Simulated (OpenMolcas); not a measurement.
**SiH2 (SMILES [SiH2]), step by step**

Aim: a single-point energy (HF/ANO-RCC-MB), then the energy (CASSCF(2,2)/ANO-RCC-VDZP), then an energy scan (CASPT2(2,2)/ANO-RCC-VDZP), then an energy scan (SC-NEVPT2(2,2)/ANO-RCC-VDZP), then the energy along one coordinate (MC-PDFT[tPBE](2,2)/ANO-RCC-VDZP) of SiH2. 

The calculation is run with OpenMolcas 26.06.

## Step 1: Starting point

SiH2: 3 atoms, total charge 0, spin state singlet. As SMILES, `[SiH2]`. The coordinates come from a PBE0-D4/def2-TZVP relaxation.

Bond lengths: Si1–H2 1.525 Å, Si1–H3 1.525 Å. Angles: H2–Si1–H3 91.2°.

## Step 2: The energy at HF/ANO-RCC-MB (DKH2) (run 1)

The input, coord.xyz:

```xyz
3

Si    -0.491200     0.468600    -0.213600
H      0.840300     0.578600     0.522500
H     -0.349100    -1.047200    -0.308900
```

The input, step1.input:

```
&GATEWAY
  Coord=coord.xyz
  Basis=ANO-RCC-MB
  Group=NoSym

&SEWARD

&SCF
  PrOrbitals=0

&LOCALISATION
  Occupied
  Freeze
  Pipek-Mezey

&LOCALISATION
  FileOrb=$Project.LocOrb
  Virtual
  Pipek-Mezey
```

Run with:

```console
$ export MOLCAS_MEM=1860
$ pymolcas step1.input > step1.log
```

Output:

```text
--- Start Module: gateway ---
[...]
--- Stop Module: gateway /rc=_RC_ALL_IS_WELL_ ---
[...]
      Basis functions           11
[...]
       Convergence after   7 Iterations
[...]
::    Total SCF energy                               -290.5770559834
[...]
      Total spin, S                                     0.0000000000
[...]
      Total electronic charge=   16.000000
      Total            charge=   -0.000000
[...]
      Dipole Moment (debye):
      Origin of the operator (angstrom)=   -0.4417    0.4214   -0.1921
                   X=  3.9232E-01               Y= -3.7423E-01               Z=  1.7060E-01           Total=  5.6839E-01
      Quadrupole Moment (debye*angstrom):
[...]
--- Start Module: localisation ---
[...]
--- Stop Module: localisation /rc=_RC_ALL_IS_WELL_ ---
--- Start Module: localisation ---
[...]
--- Stop Module: localisation /rc=_RC_ALL_IS_WELL_ ---
[...]
```

It took 1.8 s on 1 thread of Arm Neoverse V2, shared host; peak memory 0.41 GiB.

## Step 3: The energy at CASSCF(2,2)/ANO-RCC-VDZP (DKH2) (run 2)

coord.xyz is that of step 2.

The input, step2.input:

```
* H2Si CASSCF
&gateway
coord=coord.xyz
basis=ANO-RCC-MB
group=NoSym
&seward
&rasscf
fileorb=$CurrDir/step1.LocOrb
alter=2
1 6 8
1 9 11
spin=1
nactel=2 0 0
inactive=7
ras2=2
orblisting=Nothing
>>> COPY $Project.RunFile RUNFIL1
>>> COPY $Project.RasOrb INPORB
&gateway
coord=coord.xyz
basis=ANO-RCC-VDZP
group=NoSym
&seward
>>> COPY $Project.RunFile RUNFIL2
&expbas
&rasscf
fileorb=$Project.ExpOrb
spin=1
nactel=2 0 0
inactive=7
ras2=2
orblisting=Nothing
```

Run with:

```console
$ export MOLCAS_MEM=1860
$ pymolcas step2.input > step2.log
```

Output:

```text
--- Start Module: gateway ---
[...]
      Basis functions           11
[...]
      Number of active orbitals                  2
[...]
      Spin quantum number                      0.0
[...]
      Active orbitals                            2
[...]
      Number of CSFs                             3
[...]
      Number of root(s) required                 1
[...]
      Convergence after 10 iterations
[...]
      printout of CI-coefficients larger than  0.05 for root  1
      energy=    -290.592685
      conf/sym  11     Coeff  Weight
             1  20   0.99218 0.98442
             3  02  -0.12480 0.01558
      Natural orbitals and occupation numbers for root  1
      sym 1:   1.968849   0.031151
      ************************************************************************************************************************
      *                                                    Final results                                                     *
[...]
::    RASSCF root number  1 Total energy:   -290.59268490
[...]
      Basis functions           28
[...]
      Convergence after 14 iterations
[...]
      Natural orbitals and occupation numbers for root  1
      sym 1:   1.978456   0.021544
      ************************************************************************************************************************
      *                                                    Final results                                                     *
[...]
::    RASSCF root number  1 Total energy:   -290.64706066
[...]
      Total electronic charge=   16.000000
      Total            charge=   -0.000000
[...]
      Dipole Moment (debye):
      Origin of the operator (angstrom)=   -0.4417    0.4214   -0.1921
                   X=  2.4924E-01               Y= -1.4417E-01               Z=  1.1904E-01           Total=  3.1157E-01
      Quadrupole Moment (debye*angstrom):
[...]
```

Wall time 3.6 s (1 thread of Arm Neoverse V2, shared host); peak memory 0.41 GiB.

## Step 4: The energy along one coordinate at CASPT2(2,2)/ANO-RCC-VDZP (DKH2, ipea shift 0.25 Eh, pt2 variant SS) (run 3)

The input, step3.inp:

```
>>> COPY $CurrDir/step2.RasOrb $Project.RasOrb
>>> ForEach K in (1, 2, 3, 4, 5, 6, 7, 8, 9)

&GATEWAY
  Coord = $CurrDir/point$K.xyz
  Basis = ANO-RCC-VDZP
  Group = NoSym

&SEWARD

&RASSCF
  FileOrb = $Project.RasOrb
  Spin = 1
  Nactel = 2 0 0
  Inactive = 7
  Ras2 = 2
  OrbListing = Nothing

&CASPT2
  Imaginary = 0.2
  Frozen = 5
>>> EndDo
```

Run with:

```console
$ export MOLCAS_MEM=1860
$ pymolcas step3.inp > step3.log
```

Output:

```text
[...]
      Basis functions           28
[...]
      Number of active orbitals                  2
[...]
      Spin quantum number                      0.0
[...]
      Active orbitals                            2
[...]
      Number of CSFs                             3
[...]
      Number of root(s) required                 1
[...]
      Convergence after 12 iterations
[...]
      printout of CI-coefficients larger than  0.05 for root  1
      energy=    -290.636926
      conf/sym  11     Coeff  Weight
             1  20   0.99633 0.99268
             3  02  -0.08558 0.00732
      Natural orbitals and occupation numbers for root  1
      sym 1:   1.985352   0.014648
      ************************************************************************************************************************
      *                                                    Final results                                                     *
[...]
::    RASSCF root number  1 Total energy:   -290.63692641
[...]
::    CASPT2 Root  1     Total energy:   -290.71535035
[...]
      Convergence after 11 iterations
[...]
      Natural orbitals and occupation numbers for root  1
      sym 1:   1.978477   0.021523
      ************************************************************************************************************************
      *                                                    Final results                                                     *
[...]
      Convergence after 14 iterations
[...]
      Convergence after 15 iterations
[...]
      Convergence after 15 iterations
[...]
::    RASSCF root number  1 Total energy:   -290.53912870
[...]
::    CASPT2 Root  1     Total energy:   -290.61047041
[...]
      Convergence after 12 iterations
[...]
::    RASSCF root number  1 Total energy:   -290.53573264
[...]
      Reference weight:           0.95841
[...]
::    CASPT2 Root  1     Total energy:   -290.60655835
[...]
```

It took 17 s on 1 thread of Arm Neoverse V2, shared host; peak memory 0.37 GiB.

The scan, from its lowest point:

```csv
H2–Si1 (Å),energy (kJ/mol)
1.373,24.3
1.525,0.0
1.678,11.6
1.907,58.4
2.212,132.6
2.593,210.2
3.051,268.1
3.661,299.6
4.576,309.9
```

## Step 5: An energy scan at SC-NEVPT2(2,2)/ANO-RCC-VDZP (DKH2, pt2 variant SC-NEVPT2) (run 4)

The input, step4.inp:

```
* H2Si NEVPT2
>>> COPY $CurrDir/step2.RasOrb $Project.RasOrb
>>> ForEach K in (1, 2, 3, 4, 5, 6, 7, 8, 9)

&GATEWAY
  Coord = $CurrDir/point$K.xyz
  Basis = ANO-RCC-VDZP
  Group = NoSym

&SEWARD

&RASSCF
  FileOrb = $Project.RasOrb
  Spin = 1
  Nactel = 2 0 0
  Inactive = 7
  Ras2 = 2
  OrbListing = Nothing

&CASPT2
  SC-NEVPT2
  Frozen = 5
>>> EndDo
```

Run with:

```console
$ export MOLCAS_MEM=1860
$ pymolcas step4.inp > step4.log
```

Output:

```text
--- Start Module: gateway ---
[...]
      Basis functions           28
[...]
      Number of active orbitals                  2
[...]
      Spin quantum number                      0.0
[...]
      Active orbitals                            2
[...]
      Number of CSFs                             3
[...]
      Number of root(s) required                 1
[...]
      Convergence after 12 iterations
[...]
      printout of CI-coefficients larger than  0.05 for root  1
      energy=    -290.636926
      conf/sym  11     Coeff  Weight
             1  20   0.99633 0.99268
             3  02  -0.08558 0.00732
      Natural orbitals and occupation numbers for root  1
      sym 1:   1.985352   0.014648
      ************************************************************************************************************************
      *                                                    Final results                                                     *
[...]
::    RASSCF root number  1 Total energy:   -290.63692641
[...]
::    SC-NEVPT2 Root  1     Total energy:   -290.71131342
[...]
      Convergence after 11 iterations
[...]
      Natural orbitals and occupation numbers for root  1
      sym 1:   1.978477   0.021523
      ************************************************************************************************************************
      *                                                    Final results                                                     *
[...]
      Convergence after 14 iterations
[...]
      Convergence after 15 iterations
[...]
      Convergence after 15 iterations
[...]
::    RASSCF root number  1 Total energy:   -290.53912870
[...]
::    SC-NEVPT2 Root  1     Total energy:   -290.61065731
[...]
      Convergence after 12 iterations
[...]
::    RASSCF root number  1 Total energy:   -290.53573264
[...]
::    SC-NEVPT2 Root  1     Total energy:   -290.60700803
[...]
```

It took 17 s on 1 thread of Arm Neoverse V2, shared host; peak memory 0.37 GiB.

The scan, from its lowest point:

```csv
H2–Si1 (Å),energy (kJ/mol)
1.373,25.6
1.525,0.0
1.678,10.4
1.907,55.5
2.212,127.7
2.593,203.2
3.051,259.4
3.661,289.9
4.576,299.5
```

## Step 6: The energy along one coordinate at MC-PDFT[tPBE](2,2)/ANO-RCC-VDZP (DKH2) (run 5)

The input, step5.input:

```
>>> COPY $CurrDir/step2.RasOrb $Project.RasOrb
>>> ForEach K in (1, 2, 3, 4, 5, 6, 7, 8, 9)

&GATEWAY
 Coord = $CurrDir/point$K.xyz
 Basis = ANO-RCC-VDZP
 Group = NoSym

&SEWARD

&RASSCF
 FileOrb = $Project.RasOrb
 Spin = 1
 Nactel = 2 0 0
 Inactive = 7
 Ras2 = 2
 OrbListing = Nothing

&MCPDFT
 KSDFT = T:PBE
>>> EndDo
```

Run with:

```console
$ export MOLCAS_MEM=1860
$ pymolcas step5.input > step5.log
```

Output:

```text
--- Start Module: gateway ---
[...]
      Basis functions           28
[...]
      Number of active orbitals                  2
[...]
      Spin quantum number                      0.0
[...]
      Active orbitals                            2
[...]
      Number of CSFs                             3
[...]
      Number of root(s) required                 1
[...]
      Convergence after 12 iterations
[...]
      printout of CI-coefficients larger than  0.05 for root  1
      energy=    -290.636926
      conf/sym  11     Coeff  Weight
             1  20   0.99633 0.99268
             3  02  -0.08558 0.00732
      Natural orbitals and occupation numbers for root  1
      sym 1:   1.985352   0.014648
      ************************************************************************************************************************
      *                                                    Final results                                                     *
[...]
::    RASSCF root number  1 Total energy:   -290.63692641
[...]
::    MCPDFT root number  1 Total energy:   -291.05338305
[...]
      Convergence after 11 iterations
[...]
      Natural orbitals and occupation numbers for root  1
      sym 1:   1.978477   0.021523
      ************************************************************************************************************************
      *                                                    Final results                                                     *
[...]
      Convergence after 14 iterations
[...]
      Convergence after 15 iterations
[...]
      Convergence after 15 iterations
[...]
::    RASSCF root number  1 Total energy:   -290.53912870
[...]
::    MCPDFT root number  1 Total energy:   -290.94391527
[...]
      Convergence after 12 iterations
[...]
::    RASSCF root number  1 Total energy:   -290.53573264
[...]
::    MCPDFT root number  1 Total energy:   -290.94019462
[...]
```

It took 19 s on 1 thread of Arm Neoverse V2, shared host; peak memory 0.37 GiB.

The scan, from its lowest point:

```csv
H2–Si1 (Å),energy (kJ/mol)
1.373,26.2
1.525,0.0
1.678,9.8
1.907,54.6
2.212,128.8
2.593,210.2
3.051,275.8
3.661,313.6
4.576,323.4
```

## Step 7: Results

| quantity | value |
| --- | --- |
| run 1, HF/ANO-RCC-MB: total energy | -290.57706 Eh |
| run 1, HF/ANO-RCC-MB: dipole moment | 0.57 D |
| run 1, HF/ANO-RCC-MB: HOMO energy | -9.41 eV |
| run 1, HF/ANO-RCC-MB: LUMO energy | 0.21 eV |
| run 1, HF/ANO-RCC-MB: HOMO–LUMO gap | 9.63 eV |
| run 2, CASSCF(2,2)/ANO-RCC-VDZP: total energy | -290.64706 Eh |
| run 2, CASSCF(2,2)/ANO-RCC-VDZP: dipole moment (CASSCF density) | 0.31 D |
| run 3, CASPT2(2,2)/ANO-RCC-VDZP: lowest energy of the scan | -290.72459 Eh |
| run 4, SC-NEVPT2(2,2)/ANO-RCC-VDZP: lowest energy of the scan | -290.72108 Eh |
| run 5, MC-PDFT[tPBE](2,2)/ANO-RCC-VDZP: lowest energy of the scan | -291.06337 Eh |

In words: Mulliken charges (run 2, CASSCF(2,2)/ANO-RCC-VDZP) run from -0.12 on H3 to +0.23 on Si1.
